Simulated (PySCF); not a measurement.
NICS in rings of unrelated molecules.

Probes without a nucleus sit at each ring's centroid and 1 Å off its mean plane on both sides; NICS is minus the shielding there, NICSzz its component along the normal. Level: GIAO PBE0/pcSseg-1 (PySCF, non-relativistic, gas phase) on the PBE0-D3(BJ)/def2-SVP geometries, one conformer each. Atom numbers follow the mapped SMILES.

**Question.** Order these rings by mean NICS(1)zz, lowest (most negative) first (ppm).
A. ring C1–C2–C3–S4–C5 in `[cH:1]1[cH:2][cH:3][s:4][cH:5]1`
B. ring C1–C2–C3–C4 in `[CH2:1]1[CH2:2][CH2:3][CH2:4]1`
C. ring C2–C3–C4–C5–N6–C7 in `[OH:1][c:2]1[cH:3][cH:4][cH:5][n:6][cH:7]1`
D. ring C2–C3–C4–C5–C6–C7 in `[NH2:1][c:2]1[cH:3][cH:4][cH:5][cH:6][c:7]1[F:8]`

**Answer.** A (-29.3), C (-27.3), D (-25.2), B (3.8).

```csv
SMILES,ring,NICS(0),NICS(1),NICS(1)zz,HOMA,rms pucker (Å),ring atoms with four or more neighbours
c1ccsc1,5-membered ring with S; formal bonds all aromatic,-13.6,-12.0,-29.3,0.84,0.00,0
Oc1cccnc1,6-membered ring with N; formal bonds all aromatic,-8.4,-11.0,-27.3,0.99,0.00,0
Nc1ccccc1F,6-membered carbocycle; formal bonds all aromatic,-10.4,-10.7,-25.2,0.97,0.00,0
C1CCC1,4-membered carbocycle; formal bonds all single,0.0,-0.7,3.8,–,0.12,4
```

NICS(0) gives another order. The isotropic NICS(1) gives the same order. HOMA uses Krygowski's 1993 parameters; it is left out where a ring has a four-coordinate atom, a triple bond, no multiple bond or a kind of bond without parameters. NICS(1) and NICS(1)zz are means over the two faces.

Time and hardware: 4 timed runs behind this (PBE0/pcSseg-1 NMR shielding; inputs of 9 to 14 atoms) took 6.9 to 22 s of wall time each, on one thread of Intel Xeon at 2.3 GHz (where recorded). Some hosts were shared, so the times are rough.
